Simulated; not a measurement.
Energy of bcc Hf (high-temperature phase) less that of hcp Hf, by level of theory

No measured value is used here.

```csv
level (code),value (meV/atom)
LDA,145
PBE,(withheld)
r²SCAN,208
PBE0,328
```

What belongs in the gaps?


- PBE, value (meV/atom): 179

Density-functional levels without +SOC have no spin–orbit coupling. LDA, PBE, r²SCAN, PBE0: symmetry holds this phase in the static calculation, where it need not be a minimum. LDA, PBE, r²SCAN: the relaxation could not lower the start's symmetry, so the cell can be a saddle point above a distorted one. PBE0: hybrids on metals are sensitive to the k mesh and can open a false gap. Values are at the level's own relaxed cell; PBE0 at the r²SCAN cell. The program's density-functional and Hartree–Fock values are scalar-relativistic unless marked +SOC, with PAW data made under PBE.
